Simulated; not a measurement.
One start relaxed at several levels (unnamed code in def2-TZVP; correlated levels with the program's default frozen cores; r2SCANh unrestricted, CAM-B3LYP unrestricted, MP2 restricted, CCSD(T) restricted): ethylene, multiplicity 1.

```xyz
6

C     -0.6541    -0.0434     0.0307
C      0.6678     0.0336    -0.0358
H     -1.2566     0.8375     0.1090
H     -1.2009    -0.9851    -0.1435
H      1.3035    -0.8179    -0.1443
H      1.1403     0.9751     0.1838
```
Charge 0, spin multiplicity 1.

MP2 started from a stationary point reached with r2SCANh/def2-TZVP; CCSD(T) started from a stationary point reached with r2SCANh/def2-TZVP. Bonds are judged by distance (1.2 times the sum of covalent radii, 1.32 for bridging hydrogen, 1.5 where pieces are held stiffly; atoms across a flat four-ring of two O, N, S or halogen bridges, and doubly bridged s-block atoms, are not joined).

```
level      first stationary point  lowering from it (kcal/mol)  final structure  point group  C–C bonds (Å)  C–H bonds (Å)  lowest mode (cm⁻¹)  rough cost (core-s, shared machine)
---------  ----------------------  ---------------------------  ---------------  -----------  -------------  -------------  ------------------  -----------------------------------
r2SCANh                   minimum                          0.0       same bonds          D2h          1.323          1.083                 837                                   80
CAM-B3LYP                 minimum                          0.0       same bonds          D2h          1.319          1.083                 843                                   70
MP2                       minimum                          0.0       same bonds          D2h          1.332          1.083                 834        30 (from a pre-relaxed start)
CCSD(T)                   minimum                          0.0       same bonds          D2h     (withheld)     (withheld)          (withheld)       600 (from a pre-relaxed start)
```

Problem. Estimate the withheld CCSD(T) entries.

Solution. 
- CCSD(T), C–C bonds (Å): 1.337
- CCSD(T), C–H bonds (Å): 1.086
- CCSD(T), lowest mode (cm⁻¹): 830

No other multiplicity that converged ends lower.
r2SCANh, CAM-B3LYP: At the end point <S²> = 0.00.
